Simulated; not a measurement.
Reaction (isomerisation): `C=C(F)C(=N)O` → `C=N/C(O)=C/F`

Calculated with an electronic-structure code (gas phase, PBE0-D4/def2-TZVP geometries, no zero-point term in ΔE). CBS: MP2 limit from def2 TZ/QZ plus the TZ coupled-cluster correction, frozen cores. Functionals use def2-TZVPP. One conformer a species, not always the lowest.

```json
{"level": "r2SCAN-D4", "ΔE (kJ/mol)": "86.5"}
{"level": "B2PLYP", "ΔE (kJ/mol)": "83.8"}
{"level": "PBE0", "ΔE (kJ/mol)": "82.4"}
{"level": "MP2/CBS(def2)", "ΔE (kJ/mol)": "87.8"}
```

(1) What does CCSD(T)/CBS give? (An estimate is asked.)

Largest T1 diagnostic among the species: 0.014.

## Answers

(1) The calculation gave: +83.8 kJ/mol. The listed levels differ from it by 2.7, 0.0, -1.4, 4.0 kJ/mol.

From PBE to PBE0 (25 % exact exchange), in def2-TZVPP and without D4, ΔE moves by +4.3 kJ/mol.

CCSD(T)/CBS has its own doubt, a few kJ/mol and more with outer-core shells, so smaller differences from it don't rank the levels.

Wall times of runs on species here (10 atoms): PBE0-D4/def2-TZVPP single point (2 runs), 2 to 2.5 s each; CCSD(T)/def2-TZVPP single point (2 runs), 2.5 to 3.3 min each. They ran on 4 threads of Arm Neoverse V1 or Arm Neoverse V2. The hosts were shared with other jobs. The program was a development build.
